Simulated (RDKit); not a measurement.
RDKit input (MMFF94):

```python
from rdkit import Chem
from rdkit.Chem import AllChem, rdDetermineBonds

mol = Chem.MolFromXYZFile('mol.xyz')
rdDetermineBonds.DetermineBonds(mol, charge=-1)
print('SMILES', Chem.MolToSmiles(Chem.RemoveHs(mol)))
ff = AllChem.MMFFGetMoleculeForceField(mol, AllChem.MMFFGetMoleculeProperties(mol))
e0 = ff.CalcEnergy()
flag = ff.Minimize(maxIts=5000, forceTol=1e-5)
print(f'energy {e0:.4f} -> {ff.CalcEnergy():.4f} kcal/mol, converged: {flag == 0}')
print(Chem.MolToXYZBlock(mol))
```
mol.xyz:
```
6

C     -0.11297246    -0.82618696    -0.93497238
S     -0.00494597    -0.01071399     0.86956393
C     -0.02158301     0.64831402    -0.84621075
H      0.92219812    -1.19358984    -1.06328472
H      0.88672315     1.20370038    -1.10909744
H     -0.92245285     1.22855104    -1.05354184
```

Q: Which steric energies does it print, before and after the minimisation?

A: 28.37 and 9.06 kcal/mol. They count from the force field's own zero for this bonding and are no heats of formation.
